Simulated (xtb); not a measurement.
# A workflow on C3H2ClFO (SMILES OC(Cl)=C=CF), part 2 of 2

xtb 6.7.1 later snapshot. The steps go on from the part before.

### Step 3. An optimisation with harmonic vibrations at GFN2-xTB (run 3)

.CHRG

```
0
```

.UHF

```
0
```

geom.xyz

```xyz
8

O      1.96521    -0.43723     0.32879
C      0.67846    -0.75678     0.07011
Cl     0.31937    -2.48970    -0.07282
C     -0.25494     0.09501    -0.23317
C     -1.22709     0.92784    -0.44939
F     -2.03369     1.35739     0.53205
H      2.05752    -0.21215     1.31911
H     -1.48548     1.36646    -1.40131
```

Run with:

```
$ xtb geom.xyz --ohess tight --parallel 1 > geom.out 2> xtb.err
```

Log (excerpt; [...] marks lines left out):

```text
* xtb version 6.7.1
[...]
          :  # basis functions                  32          :
[...]
          :  # electrons                        34          :
[...]
          :  Hamiltonian                  GFN2-xTB          :
[...]
          :  net charge                          0          :
          :  unpaired electrons                  0          :
[...]
   *** convergence criteria satisfied after 14 iterations ***
[...]
   *** GEOMETRY OPTIMIZATION CONVERGED AFTER 32 ITERATIONS ***
[...]
   *** convergence criteria satisfied after 3 iterations ***
[...]
         ::                     SUMMARY                     ::
         :::::::::::::::::::::::::::::::::::::::::::::::::::::
         :: total energy             -20.716148812747 Eh    ::
         :: gradient norm              0.000180406059 Eh/a0 ::
         :: HOMO-LUMO gap              4.336046676631 eV    ::
         ::.................................................::
         :: SCC energy               -20.897544150463 Eh    ::
         :: -> isotropic ES            0.032865848825 Eh    ::
         :: -> anisotropic ES         -0.001507378371 Eh    ::
         :: -> anisotropic XC         -0.002449178863 Eh    ::
         :: -> dispersion             -0.004597661459 Eh    ::
         :: repulsion energy           0.181395337716 Eh    ::
         :: add. restraining           0.000000000000 Eh    ::
         :: total charge              -0.000000000000 e     ::
         :::::::::::::::::::::::::::::::::::::::::::::::::::::
[...]
        17        2.0000           -0.4103471             -11.1661 (HOMO)
        18                         -0.2510005              -6.8301 (LUMO)
[...]
     #   Z          covCN         q      C6AA      α(0)
     1   8          1.671    -0.347    19.839     6.013
     2   6          2.725     0.237    23.036     7.857
     3  17          0.959    -0.173   104.586    15.646
     4   6          2.025    -0.078    33.126     9.295
     5   6          2.691     0.145    24.831     8.155
     6   9          0.787    -0.200    11.233     3.959
     7   1          0.805     0.339     0.615     1.232
     8   1          0.925     0.077     2.014     2.219
[...]
          | TOTAL ENERGY              -20.716148812804 Eh   |
          | TOTAL ENTHALPY            -20.666621609196 Eh   |
          | TOTAL FREE ENERGY         -20.705596124582 Eh   |
          | GRADIENT NORM               0.000181104221 Eh/α |
[...]
```

Standard error:

```text
normal termination of xtb
```

It also wrote vibspectrum:

```text
$vibrational spectrum
#  mode     symmetry     wave number   IR intensity    selection rules
#                         cm**(-1)      (km*mol⁻¹)        IR
     1                      -0.00         0.00000          -
     2                      -0.00         0.00000          -
     3                       0.00         0.00000          -
     4                       0.00         0.00000          -
     5                       0.00         0.00000          -
     6                       0.00         0.00000          -
     7        a             96.88         0.53755         YES
     8        a            114.22         0.28071         YES
     9        a            237.20        61.41879         YES
    10        a            286.85        74.38869         YES
    11        a            345.16        14.03014         YES
    12        a            454.08         1.25880         YES
    13        a            468.45         3.34059         YES
    14        a            523.51        14.97495         YES
    15        a            638.52        42.31015         YES
    16        a            777.97         6.29313         YES
    17        a            938.40        96.56787         YES
    18        a           1079.75       237.37647         YES
    19        a           1172.22       486.68935         YES
    20        a           1222.23        28.01211         YES
    21        a           1466.67        23.29754         YES
    22        a           2055.68       280.91644         YES
    23        a           3037.50         8.23029         YES
    24        a           3493.75        64.74485         YES
$end
```

It also wrote xtbopt.xyz:

```text
8
 energy: -20.716148812747 gnorm: 0.000180406059 xtb: 6.7.1
O            1.86473885207246       -0.17815155503133        0.66628313649503
C            0.66554414274066       -0.56774187482061        0.22553468859478
Cl           0.44419021707600       -2.30861134875267        0.11092209484668
C           -0.29406434133088        0.22157027658979       -0.16281942477662
C           -1.31133970286781        0.95117549814574       -0.50153839311431
F           -2.25664659476597        1.33544393556464        0.37643316843319
H            2.41588580602950       -0.94518609099778        0.86972332552950
H           -1.50894883402955        1.34234122089549       -1.49116840325477
```

Run time: 0.24 s. Hardware: 1 thread of Arm Neoverse V2, shared host.

### Step 4. An optimisation with harmonic vibrations at GFN2-xTB (run 4)

start.xyz

```xyz
8
C3H2ClFO
O      1.87317000    -0.65846000     0.63306000
C      0.63724000    -0.84057000     0.13270000
Cl     0.32617000    -2.51556000    -0.17426000
C     -0.24285000     0.07253000    -0.17024000
C     -1.18895000     0.92547000    -0.41339000
F     -2.09829000     1.28838000     0.51285000
H      2.03568000     0.27355000     0.82438000
H     -1.34215000     1.45467000    -1.34509000
```

Run with:

```
$ xtb start.xyz --gfn 2 --ohess tight --chrg 0 > out.txt
```

Log (excerpt; [...] marks lines left out):

```text
* xtb version 6.7.1
[...]
          :  # basis functions                  32          :
[...]
          :  # electrons                        34          :
[...]
          :  Hamiltonian                  GFN2-xTB          :
[...]
          :  net charge                          0          :
          :  unpaired electrons                  0          :
[...]
   *** convergence criteria satisfied after 13 iterations ***
[...]
   *** GEOMETRY OPTIMIZATION CONVERGED AFTER 1 ITERATIONS ***
[...]
   *** convergence criteria satisfied after 3 iterations ***
[...]
         ::                     SUMMARY                     ::
         :::::::::::::::::::::::::::::::::::::::::::::::::::::
         :: total energy             -20.713573187270 Eh    ::
         :: gradient norm              0.000584238213 Eh/a0 ::
         :: HOMO-LUMO gap              4.342774013621 eV    ::
         ::.................................................::
         :: SCC energy               -20.894245219729 Eh    ::
         :: -> isotropic ES            0.032719821390 Eh    ::
         :: -> anisotropic ES          0.001337848764 Eh    ::
         :: -> anisotropic XC         -0.001160384380 Eh    ::
         :: -> dispersion             -0.004624354023 Eh    ::
         :: repulsion energy           0.180672032459 Eh    ::
         :: add. restraining           0.000000000000 Eh    ::
         :: total charge               0.000000000000 e     ::
         :::::::::::::::::::::::::::::::::::::::::::::::::::::
[...]
        17        2.0000           -0.4103350             -11.1658 (HOMO)
        18                         -0.2507410              -6.8230 (LUMO)
[...]
     #   Z          covCN         q      C6AA      α(0)
     1   8          1.686    -0.348    19.860     6.017
     2   6          2.726     0.237    23.037     7.858
     3  17          0.976    -0.116   102.788    15.511
     4   6          2.024    -0.104    33.888     9.402
     5   6          2.691     0.142    24.888     8.165
     6   9          0.787    -0.205    11.284     3.968
     7   1          0.805     0.321     0.660     1.276
     8   1          0.925     0.073     2.053     2.241
[...]
          | TOTAL ENERGY              -20.713573187273 Eh   |
          | TOTAL ENTHALPY            -20.663939723352 Eh   |
          | TOTAL FREE ENERGY         -20.702701760436 Eh   |
          | GRADIENT NORM               0.000584283820 Eh/α |
[...]
```

Standard error:

```text
normal termination of xtb
```

It also wrote xtbopt.xyz:

```text
8
 energy: -20.713573187270 gnorm: 0.000584238213 xtb: 6.7.1
O            1.87316876208048       -0.65846870299859        0.63305461062789
C            0.63723606198987       -0.84057310496527        0.13269924268317
Cl           0.32615622028376       -2.51556201192170       -0.17425674806630
C           -0.24285021448070        0.07253097443678       -0.17023927888102
C           -1.18894659723960        0.92547550381944       -0.41338746502829
F           -2.09828146383550        1.28839188168386        0.51285507576263
H            2.03568430989907        0.27354077999974        0.82437241669520
H           -1.34214707861012        1.45467467985847       -1.34508785388055
```

It took 0.15 s on 1 thread of Arm Neoverse V2, shared host.

### Step 5. Results

This closing draws on all 2 parts.

```
                                       quantity          value
       run 1, GFN2-xTB: total energy at the end   -20.70970 Eh
                 run 1, GFN2-xTB: dipole moment         1.48 D
                   run 1, GFN2-xTB: HOMO energy      -11.33 eV
                   run 1, GFN2-xTB: LUMO energy       -6.89 eV
                 run 1, GFN2-xTB: HOMO–LUMO gap        4.44 eV
             run 1, GFN2-xTB: dispersion energy  -12.10 kJ/mol
run 1, GFN2-xTB: mean polarisability (D4 model)     54.4 bohr³
       run 3, GFN2-xTB: total energy at the end   -20.71615 Eh
                 run 3, GFN2-xTB: dipole moment         2.42 D
                   run 3, GFN2-xTB: HOMO energy      -11.17 eV
                   run 3, GFN2-xTB: LUMO energy       -6.83 eV
                 run 3, GFN2-xTB: HOMO–LUMO gap        4.34 eV
             run 3, GFN2-xTB: dispersion energy  -12.07 kJ/mol
    run 3, GFN2-xTB: lowest harmonic wavenumber        97 cm⁻¹
   run 3, GFN2-xTB: highest harmonic wavenumber      3494 cm⁻¹
             run 3, GFN2-xTB: zero-point energy   110.1 kJ/mol
       run 4, GFN2-xTB: total energy at the end   -20.71357 Eh
                 run 4, GFN2-xTB: dipole moment         2.50 D
                   run 4, GFN2-xTB: LUMO energy       -6.82 eV
             run 4, GFN2-xTB: dispersion energy  -12.14 kJ/mol
    run 4, GFN2-xTB: lowest harmonic wavenumber        95 cm⁻¹
   run 4, GFN2-xTB: highest harmonic wavenumber      3508 cm⁻¹
             run 4, GFN2-xTB: zero-point energy   110.7 kJ/mol
```

**Reading.** All 18 modes (run 3, GFN2-xTB) are real, so the shape is a minimum at this level. Mulliken charges (run 3, GFN2-xTB) run from -0.35 on O1 to +0.34 on H7. All 18 modes (run 4, GFN2-xTB) are real, so the shape is a minimum at this level.
